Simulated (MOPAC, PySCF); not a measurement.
C5H5N, SMILES `c1ccncc1`, neutral singlet in the gas phase. 

Cartesian coordinates (Å):
```xyz
11

C      0.1213     1.1959     0.0201
C      1.2478     0.3606     0.0230
C      1.0485    -1.0303    -0.0011
N     -0.1631    -1.6086    -0.0270
C     -1.2339    -0.7984    -0.0296
C     -1.1499     0.6042    -0.0069
H      0.2323     2.2911     0.0384
H      2.2667     0.7760     0.0437
H      1.9174    -1.7135     0.0006
H     -2.2222    -1.2929    -0.0510
H     -2.0647     1.2160    -0.0103
```
Charge 0, spin multiplicity 1.

All levels are single points at this geometry (PBE-D3(BJ)/def2-SVP); Pople sets use spherical d functions. Orbital energies aren't observables, and empty levels follow the basis.

PM6 in MOPAC gives gap (eV) = 9.94.

Estimate the gap (eV) from each of these levels: PBE-D3(BJ)/def2-TZVP in PySCF; HF/3-21G in PySCF; HF/6-31G* in PySCF; AM1 in MOPAC; PM7 in MOPAC.


```csv
level,gap (eV)
PBE-D3(BJ)/def2-TZVP in PySCF,4.04
HF/3-21G in PySCF,12.96
HF/6-31G* in PySCF,12.57
AM1 in MOPAC,10.09
PM7 in MOPAC,9.95
```
